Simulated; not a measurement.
Born–Oppenheimer molecular dynamics of CH2ClFO2 (7 atoms, charge 0, multiplicity 1). It starts from a relaxed structure.

All numbers below come from RKS B3LYP-D4/6-31G* in the program.

```json
{
 "ensemble": "NVT, Langevin thermostat",
 "time step": "0.5 fs",
 "steps asked": "150",
 "set temperature": "700 K",
 "friction": "0.01 /fs",
 "seed": "371447"
}
```

Frames 0.5 fs apart, positions in Å, forces in eV/Å.

Velocities at 60.0 fs (Å/ps):

```
O -3.80 -5.47 -3.88
C -6.96 -1.59 -6.46
O -5.43 2.73 2.85
F 5.12 -1.78 -1.69
Cl 2.29 2.51 0.52
H -10.09 3.56 -23.02
H -9.46 21.62 -18.60
```

```xyz
7
Properties=species:S:1:pos:R:3:forces:R:3 time_fs=60.0 energy_less_start_eV=0.471 T=308
O -1.264 -0.016 0.392 2.28 -1.93 -1.53
C -0.075 -0.171 -0.377 -1.13 -0.22 -0.11
O 1.046 -0.163 0.447 -1.40 -0.27 -1.51
F -0.197 -1.333 -1.177 0.55 1.54 1.87
Cl 0.055 1.228 -1.666 -0.03 -0.66 0.94
H -1.427 0.897 0.289 -0.94 2.11 0.15
H 1.342 -1.076 0.390 0.67 -0.57 0.18
7
Properties=species:S:1:pos:R:3:forces:R:3 time_fs=60.5 energy_less_start_eV=0.466 T=317
O -1.266 -0.019 0.390 2.16 -1.42 -1.60
C -0.079 -0.171 -0.380 -1.02 -0.18 -0.01
O 1.043 -0.162 0.449 -1.61 0.13 -1.54
F -0.195 -1.334 -1.177 0.53 1.53 1.84
Cl 0.057 1.229 -1.666 -0.05 -0.67 0.93
H -1.433 0.901 0.279 -0.86 1.62 0.20
H 1.337 -1.066 0.382 0.86 -1.01 0.18
7
Properties=species:S:1:pos:R:3:forces:R:3 time_fs=61.0 energy_less_start_eV=0.456 T=327
O -1.267 -0.022 0.388 1.98 -0.72 -1.68
C -0.083 -0.172 -0.383 -0.90 -0.14 0.10
O 1.040 -0.160 0.450 -1.78 0.43 -1.57
F -0.192 -1.335 -1.177 0.51 1.51 1.80
Cl 0.058 1.230 -1.666 -0.07 -0.68 0.92
H -1.441 0.909 0.269 -0.74 0.94 0.27
H 1.334 -1.057 0.375 1.00 -1.34 0.16
7
Properties=species:S:1:pos:R:3:forces:R:3 time_fs=61.5 energy_less_start_eV=0.446 T=363
O -1.268 -0.025 0.386 1.75 0.10 -1.78
C -0.087 -0.172 -0.387 -0.78 -0.09 0.22
O 1.036 -0.159 0.451 -1.85 0.52 -1.60
F -0.190 -1.335 -1.177 0.48 1.48 1.75
Cl 0.060 1.232 -1.666 -0.09 -0.69 0.89
H -1.449 0.920 0.259 -0.58 0.13 0.37
H 1.334 -1.052 0.368 1.07 -1.44 0.15
7
Properties=species:S:1:pos:R:3:forces:R:3 time_fs=62.0 energy_less_start_eV=0.443 T=378
O -1.268 -0.028 0.384 1.49 0.93 -1.89
C -0.091 -0.174 -0.390 -0.64 -0.02 0.35
O 1.033 -0.157 0.452 -1.84 0.40 -1.63
F -0.188 -1.335 -1.177 0.45 1.43 1.68
Cl 0.062 1.234 -1.665 -0.11 -0.69 0.86
H -1.458 0.932 0.249 -0.40 -0.70 0.48
H 1.336 -1.049 0.361 1.05 -1.34 0.15
7
Properties=species:S:1:pos:R:3:forces:R:3 time_fs=62.5 energy_less_start_eV=0.446 T=380
O -1.269 -0.031 0.381 1.25 1.61 -1.98
C -0.095 -0.175 -0.394 -0.50 0.04 0.48
O 1.029 -0.155 0.452 -1.76 0.10 -1.68
F -0.186 -1.335 -1.176 0.42 1.37 1.60
Cl 0.064 1.235 -1.664 -0.14 -0.69 0.83
H -1.467 0.944 0.240 -0.23 -1.38 0.56
H 1.340 -1.049 0.354 0.96 -1.05 0.17
7
Properties=species:S:1:pos:R:3:forces:R:3 time_fs=63.0 energy_less_start_eV=0.447 T=345
O -1.269 -0.034 0.378 1.03 2.07 -2.02
C -0.099 -0.176 -0.398 -0.34 0.09 0.59
O 1.025 -0.153 0.452 -1.60 -0.35 -1.72
F -0.184 -1.335 -1.175 0.38 1.31 1.52
Cl 0.066 1.236 -1.664 -0.16 -0.69 0.80
H -1.476 0.952 0.233 -0.10 -1.84 0.62
H 1.346 -1.052 0.348 0.79 -0.59 0.21
7
Properties=species:S:1:pos:R:3:forces:R:3 time_fs=63.5 energy_less_start_eV=0.445 T=334
O -1.270 -0.036 0.375 0.87 2.33 -2.04
C -0.103 -0.178 -0.401 -0.20 0.14 0.68
O 1.021 -0.151 0.451 -1.38 -0.88 -1.76
F -0.181 -1.335 -1.174 0.34 1.26 1.45
Cl 0.068 1.238 -1.663 -0.18 -0.69 0.77
H -1.484 0.956 0.228 -0.02 -2.10 0.65
H 1.353 -1.058 0.342 0.58 -0.05 0.25
7
Properties=species:S:1:pos:R:3:forces:R:3 time_fs=64.0 energy_less_start_eV=0.437 T=352
O -1.271 -0.038 0.372 0.76 2.39 -2.03
C -0.108 -0.179 -0.403 -0.06 0.20 0.75
O 1.017 -0.149 0.450 -1.17 -1.35 -1.78
F -0.179 -1.335 -1.173 0.29 1.19 1.37
Cl 0.070 1.239 -1.662 -0.21 -0.69 0.74
H -1.490 0.956 0.224 0.02 -2.17 0.65
H 1.362 -1.062 0.336 0.37 0.43 0.29
7
Properties=species:S:1:pos:R:3:forces:R:3 time_fs=64.5 energy_less_start_eV=0.420 T=351
O -1.272 -0.040 0.369 0.67 2.29 -1.98
C -0.112 -0.182 -0.406 0.09 0.27 0.80
O 1.012 -0.148 0.448 -0.98 -1.70 -1.77
F -0.176 -1.335 -1.172 0.24 1.11 1.29
Cl 0.072 1.240 -1.661 -0.23 -0.69 0.71
H -1.494 0.950 0.221 0.01 -2.08 0.63
H 1.371 -1.065 0.331 0.20 0.80 0.32
7
Properties=species:S:1:pos:R:3:forces:R:3 time_fs=65.0 energy_less_start_eV=0.394 T=389
O -1.272 -0.040 0.365 0.64 1.97 -1.91
C -0.115 -0.185 -0.408 0.19 0.38 0.85
O 1.007 -0.146 0.447 -0.80 -2.00 -1.76
F -0.174 -1.335 -1.171 0.20 1.02 1.21
Cl 0.073 1.242 -1.660 -0.26 -0.69 0.69
H -1.498 0.939 0.219 -0.04 -1.77 0.58
H 1.379 -1.066 0.325 0.05 1.10 0.34
7
Properties=species:S:1:pos:R:3:forces:R:3 time_fs=65.5 energy_less_start_eV=0.361 T=441
O -1.273 -0.041 0.362 0.70 1.34 -1.79
C -0.118 -0.188 -0.410 0.29 0.48 0.89
O 1.002 -0.144 0.444 -0.61 -2.24 -1.72
F -0.172 -1.336 -1.169 0.16 0.94 1.13
Cl 0.075 1.244 -1.659 -0.28 -0.69 0.66
H -1.500 0.922 0.220 -0.17 -1.16 0.48
H 1.390 -1.065 0.320 -0.09 1.34 0.35
```

Of the whole run (75 fs, mean temperature of the second half 480 K): The mean temperature of the second half is 31 % below the set value. A run of 0.075 ps of so small a system gives no equilibrium averages.

Run time: 4.7 min on 1 thread of Arm Neoverse V2, on a shared host, peak memory 0.14 GiB.
